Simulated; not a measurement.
Basis-set series for `CCCF`. Total charge 0; spin multiplicity 1. The structure was optimised at the PBE0-D4/def2-TZVP level. It is one conformer, not always the lowest.

```
functional       basis  functions  energy (Eh)  HOMO (eV)  LUMO (eV)
   PBE0-D4    def2-SVP         91   -217.97108      -9.13       1.92
   PBE0-D4  def2-QZVPP        438   -218.23648      -9.29       0.84
   ωB97M-V    def2-SVP         91   -218.09981     -11.52       3.56
   ωB97M-V  def2-QZVPP        438   -218.37644     -11.68       1.99
```

Problem. Give the rows for def2-TZVPP. (Best estimate.)

Solution. The program gave:
```tsv
functional	basis	functions	energy (Eh)	HOMO (eV)	LUMO (eV)
PBE0-D4	def2-TZVPP	222	-218.22436	-9.26	1.32
ωB97M-V	def2-TZVPP	222	-218.36452	-11.65	2.74
```

Positive LUMOs are unbound and depend on the basis.

Wall-clock times of runs on this molecule (11 atoms): PBE0-D4/def2-SVP single point, 0.65 s; PBE0-D4/def2-TZVP vibrational analysis, 71 s. They ran on 4 threads of Intel Xeon Platinum 8175M. The hosts were shared with other jobs. The program was a development build.
